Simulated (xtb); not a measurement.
OSi, quintet, at a GFN2-xTB geometry of the parent state (a higher spin typed on purpose: for a closed-shell molecule this is an excited state).

The xtb input:
```
$ xtb mol.xyz --gfn 0 --chrg 0 --uhf 4 --json

# file mol.xyz
2

Si    -0.00000000    -0.00000000    -0.54858235
O      0.00000000     0.00000000     0.96001912
```

### Question
What total energy does GFN0-xTB in xtb give?

### Answer
-4.7493 Eh. GFN0-xTB has no spin-polarisation term: the spin only sets the orbital occupations, here with 1.5 electrons in each of two degenerate levels.

### Question
What are the partial charges in atom order (GFN0-xTB)? They come from a classical charge-equilibration model that sees the geometry and total charge but not the spin, so they don't describe the quintet's own density.

### Answer
Si1 0.65, O2 -0.65
